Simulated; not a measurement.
# Rock-salt PbSe: zone-centre TO phonon frequency by level of theory

No measured frequency is given here. The k meshes are 20×20×20 for LDA, 12×12×12 for PBE and r²SCAN, and 8×8×8 for HSE06. This soft mode is sensitive to the mesh and the cell, so differences of a few cm⁻¹ aren't due to the functional alone.

| level (code) | value (cm⁻¹) | cell (Å³/atom) |
|---|---|---|
| LDA | 31 | 28.71 |
| PBE | 30 | 30.05 |
| r²SCAN | 29 | 29.47 |
| HSE06 | … | 29.38 |

### Question
Some entries are withheld; supply them.

### Answer

- HSE06, value (cm⁻¹): 25

Density-functional levels without +SOC have no spin–orbit coupling. Values are at the level's own relaxed cell; LDA at the measured cell. Cutoffs also differ between the levels. The program's density-functional and Hartree–Fock values are scalar-relativistic unless marked +SOC, with PAW data made under PBE.
